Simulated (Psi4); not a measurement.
HLi, charge +1, quartet, geometry from GFN2-xTB of the parent state (such geometries of metal compounds can be far from the true shape) (a state made from the parent by changing its charge; the spin is typed and isn't the ground state's: all three electrons have the same spin, which leaves the Li 1s shell half-filled, a highly excited state).

The Psi4 input:
```
memory 2 GB

molecule mol {
1 4
  Li   -0.000000   -0.000000   -0.343562
  H     0.000000    0.000000    1.030685
}

set basis 3-21g
set reference uks

energy('b3lyp')
print_variables()
```

Q: Estimate the nuclear repulsion energy that B3LYP/3-21G in Psi4 1.11 returns for this input.

A: 1.1552 Eh

Q: Give the number of basis functions at the level B3LYP/3-21G.

A: 11

Q: What total energy does B3LYP/3-21G give?

A: -5.4326 Eh

These values belong to the state on which the SCF converged, which isn't shown to be the lowest quartet.
